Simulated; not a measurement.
Relaxation of C$_{3}$H$_{5}$N (9 atoms, charge 0, multiplicity 1), to a largest force component of 0.015 eV/Å in at most 40 steps.

The calculation used RKS PBE/def2-mTZVP.

```xyz
9
Properties=species:S:1:pos:R:3:forces:R:3
C -0.333 0.968 0.073 -2.26 2.98 -0.29
C 0.309 -0.226 -0.381 2.15 0.98 -1.78
C 0.287 -1.442 0.321 7.62 -0.39 8.52
N -0.471 -1.472 -0.566 -6.81 -2.08 -6.52
H -0.952 1.436 -0.783 0.71 -0.36 0.94
H -1.069 0.837 0.890 0.26 -0.18 -0.04
H 0.377 1.759 0.396 -0.08 -0.28 -0.07
H 1.068 -0.043 -1.180 -0.24 -0.27 0.40
H 0.871 -1.863 1.212 -1.34 -0.40 -1.14
```

**Question.** Where does it end, and by what steps?

**Answer.** The forces met the threshold. After 7 steps the energy has fallen by 0.885 eV; C3 moved furthest, 0.15 Å. The start is strongly strained (largest force component 9 eV/Å).

```csv
step,energy less start (eV),largest force component (eV/Å),accepted
0,0.0000,8.518,yes
1,-0.7088,2.058,yes
2,-0.8514,0.797,yes
3,-0.8633,0.503,yes
4,-0.8823,0.207,yes
5,-0.8844,0.052,yes
6,-0.8846,0.020,yes
7,-0.8846,0.010,yes
```

```xyz
9
Properties=species:S:1:pos:R:3
C -0.376 1.046 0.046
C 0.329 -0.202 -0.414
C 0.416 -1.413 0.383
N -0.486 -1.536 -0.495
H -0.923 1.520 -0.784
H -1.097 0.825 0.847
H 0.345 1.784 0.433
H 1.042 -0.069 -1.236
H 0.838 -2.002 1.202
```

Run time: 21 s on 1 thread of Arm Neoverse V1, with other jobs on the host, peak memory 0.15 GiB.
